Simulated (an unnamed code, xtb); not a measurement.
Species: difluoroborane, sum formula BHF$_{2}$, net charge 0, singlet state. SMILES: FBF

Atoms: B1, F2, F3, H4. Bonds: B1-F2, B1-F3, B1-H4.

Optimised bond lengths (Å) and angles (degrees) at several levels: GFN-FF with xtb; GFN1-xTB with xtb; GFN2-xTB with xtb; PBE/def2-TZVP with the unnamed code; MP2/def2-TZVP with the unnamed code.

| coordinate | GFN-FF | GFN1-xTB | GFN2-xTB | PBE/def2-TZVP | MP2/def2-TZVP |
|---|---|---|---|---|---|
| B1-F2 | 1.325 | 1.320 | 1.306 | 1.327 | ? |
| B1-H4 | 1.182 | 1.170 | 1.168 | 1.198 | ? |
| F2-B1-F3 | 123.4 | 116.3 | 115.8 | 118.1 | ? |
| F2-B1-H4 | 118.3 | 121.8 | 122.1 | 120.9 | ? |

Question: Some entries are withheld; supply them.

Answer: 
- B1-F2, MP2/def2-TZVP: 1.319
- B1-H4, MP2/def2-TZVP: 1.186
- F2-B1-F3, MP2/def2-TZVP: 118.2
- F2-B1-H4, MP2/def2-TZVP: 120.9
